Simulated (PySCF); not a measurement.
Calculation: PBE0-D4/def2-TZVP // PBE0-D4/def2-SVP run with PySCF 2.14.0. Isolated molecules, 0 K electronic values unless said otherwise. Delta-SCF ions had no search for a lower state. 

Reference species (SMILES): `N` (neutral, multiplicity 1).

```
Property                                  Result
--------------------------------------  --------
HOMO                                    -7.69 eV
vertical ionisation energy (Delta-SCF)  10.87 eV
HOMO–LUMO gap                            8.71 eV
dipole moment                             1.79 D
```

After one change: the HOMO rises by 0.29 eV; the vertical ionisation energy (Delta-SCF) drops by 1.39 eV; the HOMO–LUMO gap decreases by 2.14 eV; the dipole moment rises by 0.42 D.

Question: Name the change that produced these shifts. The new species is one of these.
A) `COC`
B) `[C-]#[O+]`
C) `CSC`
D) `c1ccncc1`

Answer: D, `c1ccncc1`
